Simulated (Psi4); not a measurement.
# C2H3Cl (SMILES C=CCl) at MP3/aug-pcseg-0 (density fitting, density fitting for correlation)

Aim: a structure relaxation of C2H3Cl. The job is set up through a Python script.

The results are computed with Psi4 1.11.

4 further runs of the same task are left out: 4 that didn't finish.

## (1) The molecule

C2H3Cl has 6 atoms, charge 0, and is taken as a singlet. SMILES: `C=CCl`. The shape comes from a force field and isn't a relaxed structure. The run starts from this shape.

Bond lengths: C1–C2 1.283 Å, C2–Cl3 1.696 Å, C1–H4 1.042 Å, C1–H5 1.140 Å, C2–H6 1.097 Å. Angles: C1–C2–Cl3 120.3°, C1–C2–H6 125.4°, Cl3–C2–H6 114.3°, C2–C1–H4 124.9°, C2–C1–H5 120.8°, H4–C1–H5 114.3°.

## (2) A geometry optimisation at MP3/aug-pcseg-0 (density fitting, density fitting for correlation)

c2h3cl.xyz

```xyz
6
C2H3Cl
C     -0.431900     0.157500    -0.523100
C      0.382900    -0.018500     0.452700
Cl     0.860800    -1.583400     0.897900
H     -0.837300    -0.604700    -1.107000
H     -0.776000     1.204800    -0.814300
H      0.843400     0.780300     1.047600
```

calc.py

```python
import psi4

psi4.set_memory(1600000000)
psi4.set_num_threads(1)
psi4.set_output_file('run.log', False)

with open('c2h3cl.xyz') as f:
    atoms = ''.join(f.readlines()[2:])
geom = psi4.geometry('0 1\n' + atoms + 'symmetry c1')

psi4.set_options({
    'basis': 'aug-pcseg-0',
    'reference': 'rhf',
    'scf_type': 'df',
    'freeze_core': True,
    'mp_type': 'df',
    'geom_maxiter': 60,
})

e_tot, wfn = psi4.optimize('mp3', return_wfn=True)
print(f'total energy {e_tot:.8f} hartree = {e_tot * 27.211386:.5f} eV')
print(geom.to_string(dtype='xyz', units='Angstrom'))
for k, v in sorted(psi4.core.scalar_variables().items()):
    print(f'{k:45s} {v:18.10f}')
```

On the command line:

```sh
$ python calc.py
```

run.log:

```text
-----------------------------------------

    			 OPTKING 3.0: for geometry optimizations

    			        with contributions from

    			-----------------------------------------

		 -- Optimization Parameters --
	GEOM_MAXITER                   =              60
	ALG_GEOM_MAXITER               =              50
	PRINT                          =               1
	OPT_TYPE                       =             MIN
	STEP_TYPE                      =             RFO
	PROGRAM                        =            PSI4
	STEEPEST_DESCENT_TYPE          =         OVERLAP
	CONJUGATE_GRADIENT_TYPE        =        FLETCHER
	OPT_COORDINATES                =        INTERNAL
	RFO_FOLLOW_ROOT                =           False
	RFO_ROOT                       =               0
	ACCEPT_SYMMETRY_BREAKING       =           False
	DYNAMIC_LVL                    =               0
	DYNAMIC_LVL_MAX                =               0
	IRC_STEP_SIZE                  =             0.2
	IRC_DIRECTION                  =         FORWARD
	IRC_POINTS                     =              20
	IRC_MODE                       =          NORMAL
	IRC_CONVERGENCE                =            -0.7
	INTRAFRAG_STEP_LIMIT           =             0.5
	INTRAFRAG_STEP_LIMIT_MIN       =           0.001
	INTRAFRAG_STEP_LIMIT_MAX       =             1.0
	INTERFRAG_STEP_LIMIT           =             0.5
	INTERFRAG_STEP_LIMIT_MIN       =           0.001
	INTERFRAG_STEP_LIMIT_MAX       =             1.0
	ENSURE_BT_CONVERGENCE          =           False
	SIMPLE_STEP_SCALING            =           False
	CONSECUTIVE_BACKSTEPS          =               0
	RFO_NORMALIZATION_MAX          =             100
	RSRFO_ALPHA_MAX                =     100000000.0
	PRINT_TRAJECTORY_XYZ_FILE      =           False
	WRITE_TRAJECTORY               =           False
	FROZEN_DISTANCE                =
	FROZEN_BEND                    =
gradient() will perform analytic gradient computation.
    For method 'MP3', SCF Algorithm Type (re)set to DISK_DF.

   => Loading Basis Set <=

    Name: AUG-PCSEG-0
    Role: ORBITAL
    Keyword: BASIS

         ---------------------------------------------------------
                                   SCF
                              RHF Reference
                        1 Threads,   1525 MiB Core
         ---------------------------------------------------------

  ==> Geometry <==

    Molecular point group: c1
    Full point group: C1

    Geometry (in Angstrom), charge = 0, multiplicity = 1:

       Center              X                  Y                   Z               Mass
    ------------   -----------------  -----------------  -----------------  -----------------
         C           -0.895461620060     1.001321833065    -1.001759168897    12.000000000000
         C           -0.080661620060     0.825321833065    -0.025959168897    12.000000000000
         CL           0.397238379940    -0.739578166935     0.419240831103    34.968852682000
         H           -1.300861620060     0.239121833065    -1.585659168897     1.007825032230
         H           -1.239561620060     2.048621833065    -1.292959168897     1.007825032230
         H            0.379838379940     1.624121833065     0.568940831103     1.007825032230

  Running in c1 symmetry.

  Rotational constants: A =      1.90183  B =      0.21400  C =      0.19236 [cm^-1]
  Rotational constants: A =  57015.53076  B =   6415.46009  C =   5766.75819 [MHz]
  Nuclear repulsion =   90.900755697395482

  Charge       = 0
  Multiplicity = 1
  Electrons    = 32
  Nalpha       = 16
  Nbeta        = 16

  ==> Algorithm <==

  SCF Algorithm Type is DISK_DF.
  DIIS enabled.
  MOM disabled.
  Fractional occupation disabled.
  Guess Type is SAD.
  Energy threshold   = 1.00e-10
  Density threshold  = 1.00e-10
  Integral threshold = 1.00e-12

  ==> Primary Basis <==

  Basis Set: AUG-PCSEG-0
    Blend: AUG-PCSEG-0
    Number of shells: 32
    Number of basis functions: 52
    Number of Cartesian functions: 52
    Spherical Harmonics?: true
    Max angular momentum: 1

   => Loading Basis Set <=

    Name: (AUG-PCSEG-0 AUX)
    Role: JKFIT
    Keyword: DF_BASIS_SCF

  ==> Integral Setup <==

  ==> DiskDFJK: Density-Fitted J/K Matrices <==

    J tasked:                  Yes
    K tasked:                  Yes
    wK tasked:                  No
    Integrals threads:           1
    Memory [MiB]:             1144
    Algorithm:                Core
    Integral Cache:           SAVE
    Schwarz Cutoff:          1E-12
    Fitting Condition:       1E-10

   => Auxiliary Basis Set <=

  Basis Set: (AUG-PCSEG-0 AUX)
    Blend: DEF2-UNIVERSAL-JKFIT
    Number of shells: 106
    Number of basis functions: 332
    Number of Cartesian functions: 393
    Spherical Harmonics?: true
    Max angular momentum: 4

  Minimum eigenvalue in the overlap matrix is 1.0514691653E-04.
  Reciprocal condition number of the overlap matrix is 1.2568364778E-05.
    Using symmetric orthogonalization.

  ==> Pre-Iterations <==

  SCF Guess: Superposition of Atomic Densities via on-the-fly atomic UHF (no occupation information).

   -------------------------
    Irrep   Nso     Nmo
   -------------------------
     A         52      52
   -------------------------
    Total      52      52
   -------------------------

  ==> Iterations <==

                           Total Energy        Delta E     RMS |[F,P]|

   @DF-RHF iter SAD:  -535.85759234918351   -5.35858e+02   0.00000e+00
   @DF-RHF iter   1:  -536.07438850699384   -2.16796e-01   6.73730e-03 ADIIS/DIIS
   @DF-RHF iter   2:  -536.13548097055150   -6.10925e-02   3.07595e-03 ADIIS/DIIS
[... 89 lines left out ...]
	                                 ==> Convergence Check <==
[... 116 lines left out ...]
	Current energy:      -536.4159063251
[... 41 lines left out ...]
	  Convergence Criteria     1.00e-06 *    3.00e-04 *             o    1.20e-03 *             o
[... 149 lines left out ...]
	   Step    Total Energy     Delta E     Max Force     RMS Force      Max Disp      RMS Disp
[... 144 lines left out ...]
	Measures of convergence in internal coordinates in au.
[... 147 lines left out ...]
	                                 ==> Convergence Check <==
[... 116 lines left out ...]
	Current energy:      -536.4178468301
[... 41 lines left out ...]
	  Convergence Criteria     1.00e-06 *    3.00e-04 *             o    1.20e-03 *             o
[... 155 lines left out ...]
	   Step    Total Energy     Delta E     Max Force     RMS Force      Max Disp      RMS Disp
[... 30 lines left out ...]
	 Step         Total Energy             Delta E       MAX Force       RMS Force        MAX Disp        RMS Disp   ~
[... 49 lines left out ...]
  MAX_MOGRAD_CONVERGENCE        => (empty)
[... 56 lines left out ...]
  R_CONVERGENCE                 => (empty)
[... 47 lines left out ...]
	DF-MP2 Total Energy (a.u.)         :  -536.40113261414501
[... 102 lines left out ...]
	                                 ==> Convergence Check <==
[... 114 lines left out ...]
                           Total Energy        Delta E     RMS |[F,P]|
[... 4 lines left out ...]
   @DF-RHF iter   3:  -536.16565718633183   -2.94994e-07   3.67264e-06 DIIS
[... 3 lines left out ...]
   @DF-RHF iter   7:  -536.16565723908195   -4.24052e-11   2.19833e-08 DIIS
[... 3 lines left out ...]
   @DF-RHF iter  11:  -536.16565723908445    1.13687e-13   7.86222e-11 DIIS
[... 34 lines left out ...]
    Nuclear Repulsion Energy =             84.9133267869596011
[... 17 lines left out ...]
 Dipole X            :          2.1501571           -2.5747850           -0.4246279
[... 53 lines left out ...]
  E_CONVERGENCE                 => 1e-08           !
[... 51 lines left out ...]
  PCG_CONVERGENCE               => (empty)
[... 40 lines left out ...]
	For this residual convergence, default PCG convergence is:     1.00e-07
[... 41 lines left out ...]
	DF-MP2.5 Total Energy (a.u.)       :  -536.40950296314963
[... 98 lines left out ...]
	   Step    Total Energy     Delta E     Max Force     RMS Force      Max Disp      RMS Disp
[... 79 lines left out ...]
   @DF-RHF iter   1:  -536.16563028917358   -7.52534e-04   7.34557e-06 DIIS
[... 3 lines left out ...]
   @DF-RHF iter   5:  -536.16563041588734   -2.07820e-10   5.78605e-08 DIIS
[... 3 lines left out ...]
   @DF-RHF iter   9:  -536.16563041590211   -2.27374e-13   6.31887e-10 DIIS
[... 6 lines left out ...]
    Final Occupation by Irrep:
[... 11 lines left out ...]
    Two-Electron Energy =                 284.7552542491524719
[... 17 lines left out ...]
 Dipole Z            :          2.2745871           -2.6986561           -0.4240690
[... 70 lines left out ...]
  MAX_MOGRAD_CONVERGENCE        => (empty)
[... 56 lines left out ...]
  R_CONVERGENCE                 => (empty)
[... 47 lines left out ...]
	DF-MP2 Total Energy (a.u.)         :  -536.40116376284027
[... 102 lines left out ...]
	                                 ==> Convergence Check <==
[... 83 lines left out ...]
                           Total Energy        Delta E     RMS |[F,P]|
[... 4 lines left out ...]
   @DF-RHF iter   3:  -536.16561726712473   -2.25623e-09   3.74632e-07 DIIS
[... 3 lines left out ...]
   @DF-RHF iter   7:  -536.16561726764144   -5.68434e-13   2.69238e-09 DIIS
[... 3 lines left out ...]
  Energy and wave function converged.
[... 34 lines left out ...]
    One-Electron Energy =                -905.7415412737677798
[... 17 lines left out ...]
 Dipole Y            :         -3.5505329            4.5502071            0.9996743
[... 69 lines left out ...]
  LS_THC_WEIGHTS_TOLERANCE      => (empty)
[... 57 lines left out ...]
  RMS_MOGRAD_CONVERGENCE        => (empty)
[... 18 lines left out ...]
	For this energy convergence, default residual convergence is:     3.16e-07
[... 7 lines left out ...]
 ==============================================================================
 ==============================================================================
 ==============================================================================

	MO spaces...

	 FC   OCC   VIR   FV
	----------------------
	  7    9    36    0

	Number of basis functions in the DF-CC basis: 200
	Reading DF integrals from disk ...
	Number of basis functions in the DF-HF basis: 332

	Total memory requirement for DF+CC int:      5.80 MB

	Computing DF-MP2 energy ...
	=======================================================================
	Nuclear Repulsion Energy (a.u.)    :    84.84166709235083
	DF-HF Energy (a.u.)                :  -536.16561726764201
	REF Energy (a.u.)                  :  -536.16561726764201
	DF-MP2 Correlation Energy (a.u.)   :    -0.23554651939179
	DF-MP2 Total Energy (a.u.)         :  -536.40116378703374
	=======================================================================

	=======================================================================
	================ MP3 FINAL RESULTS ====================================
	=======================================================================
	Nuclear Repulsion Energy (a.u.)    :    84.84166709235083
	SCF Energy (a.u.)                  :  -536.16561726764201
	REF Energy (a.u.)                  :  -536.16561726764201
	3rd Order Energy (a.u.)            :    -0.01668343522203
	DF-MP2.5 Correlation Energy (a.u.) :    -0.24388823700275
	DF-MP2.5 Total Energy (a.u.)       :  -536.40950550464481
	DF-MP3 Correlation Energy (a.u.)   :    -0.25222995461378
	DF-MP3 Total Energy (a.u.)         :  -536.41784722225577
	=======================================================================

	Computing unrelaxed response density matrices...

	Forming independent-pairs...
	Number of independent-pairs: 576
	Computing the generalized Fock matrix (GFM)...
	Computing the orbital gradient...
	Forming effective orbital gradient...
	Solving orbital Z-vector equations...

	            PCG Solver
	   ------------------------------
	Iter     RMS Z Vector        RMS Residual
	----    ---------------    ---------------
	  1         3.92e-04         3.50e-04
	  2         2.08e-04         6.67e-05
	  3         4.43e-05         4.13e-05
[... 4 lines of this table left out ...]
	  8         3.29e-08         6.78e-09

	Computing the relaxed PDMs and GFM...

	total time  =          0 seconds =       0.00 minutes

	Forming Gamma^tilde...
	Backtransforming OPDM, TPDM, and GFM to the AO basis...

	total time  =          1 seconds =       0.02 minutes
    Molecular point group: c1
    Full point group: C1

    Geometry (in Bohr), charge = 0, multiplicity = 1:

       Center              X                  Y                   Z
    ------------   -----------------  -----------------  -----------------
         C           -1.831248773463     2.077228829255    -2.023576532466
         C           -0.226795503002     1.734106398732    -0.116741304188
         CL           0.832511960112    -1.529218739740     0.866921404059
         H           -2.617797222692     0.516794138826    -3.115103815893
         H           -2.405320147724     3.990733581016    -2.543313515000
         H            0.641943426164     3.171386620626     1.062944230448

  -Total gradient:
     Atom            X                  Y                   Z
    ------   -----------------  -----------------  -----------------
       1       -0.000032698518     0.000013260647    -0.000043086009
       2        0.000037099176    -0.000046039129     0.000038472259
       3       -0.000017964466     0.000044255994    -0.000015725163
       4        0.000008881749    -0.000005400891     0.000011067912
       5        0.000006193533    -0.000004997241     0.000010770035
       6       -0.000001511473    -0.000001079380    -0.000001499034

    			-----------------------------------------

    			 OPTKING 3.0: for geometry optimizations

    			        with contributions from

    			-----------------------------------------

	                            ===> Fragment 1 <==

	 Z (Atomic Numbers)          Masses                          Geom
	       6.000000            12.000000         -1.83124877  2.07722883 -2.02357653
	       6.000000            12.000000         -0.22679550  1.73410640 -0.11674130
	      17.000000            34.968853          0.83251196 -1.52921874  0.86692140
	       1.000000             1.007825         -2.61779722  0.51679414 -3.11510382
	       1.000000             1.007825         -2.40532015  3.99073358 -2.54331352
	       1.000000             1.007825          0.64194343  3.17138662  1.06294423

	 - Coordinate -           - BOHR/RAD -       - ANG/DEG -
	 R(1,2)           =         2.515556           1.331175
	 R(1,4)           =         2.060351           1.090291
	 R(1,5)           =         2.064264           1.092361
[... 11 lines of this table left out ...]
	 D(5,1,2,6)       =        -0.000035          -0.001978

	        --- Internal Coordinate Step in ANG or DEG, aJ/ANG or AJ/DEG ---
	-------------------------------------------------------------------------------
	           Coordinate      Previous         Force          Change          New
	           ----------      --------        ------          ------        ------
	               R(1,2)       1.33118       -0.00023       -0.00003       1.33115
	               R(1,4)       1.09029        0.00004        0.00001       1.09030
	               R(1,5)       1.09236        0.00007        0.00001       1.09238
[... 11 lines of this table left out ...]
	           D(5,1,2,6)      -0.00198        0.00000        0.00114      -0.00084
	-------------------------------------------------------------------------------

	                                 ==> Convergence Check <==

	Measures of convergence in internal coordinates in au.

	Criteria marked as inactive (o), active & met (*), and active & unmet ( ).

	----------------------------------------------------------------------------------------------
	   Step    Total Energy     Delta E     Max Force     RMS Force      Max Disp      RMS Disp
	----------------------------------------------------------------------------------------------
	  Convergence Criteria     1.00e-06 *    3.00e-04 *             o    1.20e-03 *             o
	----------------------------------------------------------------------------------------------
	     7    -536.41784722   -3.92e-07 *    5.01e-05 *    1.63e-05 o    2.96e-04 *    9.79e-05 o  ~
	----------------------------------------------------------------------------------------------

Next Geometry in Ang
	Fragment 1 (Ang)

	    C  -0.9690661369   1.0992253427  -1.0708083945
	    C  -0.1200474134   0.9176845976  -0.0617686718
	   Cl   0.4406271241  -0.8093134121   0.4588096419
	    H  -1.3853221177   0.2735284489  -1.6484817707
	    H  -1.2728507513   2.1118010874  -1.3459280133
	    H   0.3397181152   1.6782244449   0.5625051991

    Final optimized geometry and variables:
    Molecular point group: c1
    Full point group: C1

    Geometry (in Angstrom), charge = 0, multiplicity = 1:

    C           -0.969055117984     1.099222157788    -1.070830585028
    C           -0.120015011671     0.917649587086    -0.061776837720
    CL           0.440546356901    -0.809227707200     0.458755050470
    H           -1.385278632404     0.273475680875    -1.648441948242
    H           -1.272840606541     2.111805264929    -1.345863551727
    H            0.339701831665     1.678225525859     0.562485862966

[set-up sections that repeat, and orbital energies of the middle runs, are left out above]
```

Run time: 19 s. Hardware: 1 thread of Intel Xeon Platinum 8259CL at 2.50GHz (Skylake/Cascade Lake), shared host; peak memory 0.64 GiB.

The path in brief:

| step | energy from the first frame kept (eV) | largest force (eV/Å) |
| --- | --- | --- |
| 0 | 0.0000 | 5.0698 |
| 1 | -0.5286 | 1.5500 |
| 2 | -0.5703 | 0.7320 |
| 3 | -0.5805 | 0.1934 |
| 4 | -0.5813 | 0.0524 |
| 5 | -0.5814 | 0.0166 |
| 6 | -0.5814 | 0.0036 |

After the run. Bond lengths: C1–C2 1.331 Å, C2–Cl3 1.889 Å, C1–H4 1.090 Å, C1–H5 1.092 Å, C2–H6 1.086 Å. Angles: C1–C2–Cl3 121.5°, C1–C2–H6 127.6°, Cl3–C2–H6 110.9°, C2–C1–H4 122.8°, C2–C1–H5 119.6°, H4–C1–H5 117.5°.

## (3) Summary of results

Level: MP3/aug-pcseg-0 (density fitting, density fitting for correlation), 7 core orbitals frozen.

| quantity | value |
| --- | --- |
| total energy at the end | -536.41785 Eh |
| HOMO energy (Hartree–Fock orbitals) | -10.83 eV |
| LUMO energy (Hartree–Fock orbitals) | 1.05 eV |
| HOMO–LUMO gap (Hartree–Fock orbitals) | 11.88 eV |
| correlation energy (7 core orbitals frozen) | -252.2 mEh |

What this shows: At the final geometry: Bond lengths: C1–C2 1.331 Å, C2–Cl3 1.889 Å, C1–H4 1.090 Å, C1–H5 1.092 Å, C2–H6 1.086 Å. Angles: C1–C2–Cl3 121.5°, C1–C2–H6 127.6°, Cl3–C2–H6 110.9°, C2–C1–H4 122.8°, C2–C1–H5 119.6°, H4–C1–H5 117.5°. The optimisation took 7 steps and changed the energy by -0.581 eV.
